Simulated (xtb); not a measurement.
Input for xtb:
```
$ xtb mol.xyz --gfn 2 --chrg 1 --uhf 1 --json

# file mol.xyz
7

C     -1.13476598     0.25784756    -0.25099192
C      0.36198166     0.35640755    -0.01106710
O      1.07559005    -0.71141430     0.25414264
H     -1.50040415     1.13887403    -0.79825238
H     -1.75110752     0.18608445     0.67484997
H     -1.35551011    -0.63291487    -0.84402764
H      0.63900719     1.31374005     0.50664315
```

Task: What does this run give for the partial charges in atom order, total energy?

Result: 
| Property | Result |
|---|---|
| partial charges in atom order | C1 -0.12, C2 0.24, O3 -0.01, H4 0.18, H5 0.22, H6 0.21, H7 0.28 |
| total energy | -9.7665 Eh |
